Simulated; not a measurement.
Job for the program: R-PBE0/def2-TZVPPD on SiH4 (SMILES [SiH4]) with ghost functions, monomers drawn apart or pushed together. Files ending in .json are basis or fitting sets from the Basis Set Exchange.

Input:
```yaml
crystal:
  periodic: [false, false, false]
  atoms:
    - {symbol: Si, position_ang: [-0.02219163, -0.12477800, -0.06855816]}
    - {symbol: H, position_ang: [0.04119118, 1.22432503, 0.53590559]}
    - {symbol: H, position_ang: [0.28310070, -0.03283706, -1.51421110]}
    - {symbol: H, position_ang: [-1.38115579, -0.68414839, 0.11005087]}
    - {symbol: H, position_ang: [0.96689538, -1.00720420, 0.58927622]}
basis:
  gaussian:
    orbitals: def2-TZVPPD.json
    ghost_atoms:
      - {symbol: C, position_ang: [0.71786832, 0.30995755, 5.05362552]}
      - {symbol: N, position_ang: [-0.59812418, -0.24395626, 4.74495278]}
      - {symbol: H, position_ang: [1.26702851, -0.39718007, 5.67713284]}
      - {symbol: H, position_ang: [0.59414879, 1.22541728, 5.63414227]}
      - {symbol: H, position_ang: [1.34163689, 0.54551860, 4.18085986]}
      - {symbol: H, position_ang: [-0.52166113, -1.10968888, 4.22595366]}
      - {symbol: H, position_ang: [-1.14685570, 0.39773822, 4.18652567]}
hamiltonian:
  xc: {name: PBE0}
scf: {lower_state_search: off}
```

Question: What total energy does the run end on?

Answer: -291.7567 hartree.
